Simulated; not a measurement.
Input file:

```yaml
crystal:
  periodic: [false, false, false]
  atoms:
    - {symbol: F, position_ang: [0.000000, -0.166439, 1.549273]}
    - {symbol: C, position_ang: [0.000000, 0.451313, 0.410307]}
    - {symbol: S, position_ang: [0.000000, -0.070435, -1.071629]}
basis:
  gaussian: {orbitals: cc-pVDZ}
magnetization: {spin_polarized: false, initial_magnetization: 3}
correlation: {active_space: {ras: {orbitals: [7, 3, 29], electrons: 17, max_holes: 2, max_particles: 2}, fixed_orbitals: true}}
accuracy: high
output: {forces: true}
```

```sh
$ dft run in.yaml --threads 1 --pin off --events-out ev --progress --plain --max-ram 2393MiB
```

Task: Roughly how long does this take on 1 thread of AMD EPYC, shared host, and how much host memory?

Result: 90 s wall and 0.2 GiB.

```
932 factors; integrals over basis functions are off by at most 3.3e-9 eV
mean field evaluation 1: about -14547.0420 eV, gradient 1.7e1 eV
mean field evaluation 2: about -14547.0495 eV, gradient 1.7e1 eV
mean field evaluation 4: about -14548.6397 eV, gradient 3.7e0 eV
mean field evaluation 8: about -14548.7161 eV, gradient 1.2e-1 eV
mean field evaluation 16: about -14548.7164 eV, gradient 1.3e-8 eV
mean field evaluation 32: about -14548.7027 eV, gradient 2.7e-1 eV
mean field evaluation 64: about -14548.7011 eV, gradient 1.2e-8 eV
mean field -14548.71635822 eV, -534.6554646905 hartree, gradient 1.3e-8 eV, S^2 3.750000; 6 other end points of the search recorded, 0 dependent functions left out
reference -14548.71635822 eV, -534.6554646905 hartree; 17, 14 occupied and 29, 32 virtual orbitals, 932 factors
state -14558.77988341 eV, -535.0252924199 hartree
the calculation of the forces begins
Total energy: -14558.77988341 eV, -535.0252924199 hartree
Atom 0 at     0.000000    -0.166439     1.549273 Å, force     0.000000    -1.543547     0.970967 eV/Å
Atom 1 at     0.000000     0.451313     0.410307 Å, force    -0.000000     4.902070     6.348439 eV/Å
Atom 2 at     0.000000    -0.070435    -1.071629 Å, force     0.000000    -3.358523    -7.319406 eV/Å
Dipole moment:    -0.000000     0.001841    -0.165682 e Å
```

Natural occupations: 1.9910 1.9812 1.9810 1.9788 1.9727 1.9691 1.9662 0.9982 0.9981 0.9943 0.0262 0.0202 0.0121 0.0112 0.0104 0.0092 0.0092 0.0079 0.0073 0.0064 0.0056 0.0047 0.0043 0.0040.

Forces (eV/Å):
```
F    0.000 -1.544  0.971
C    0.000  4.902  6.348
S    0.000 -3.359 -7.319
```
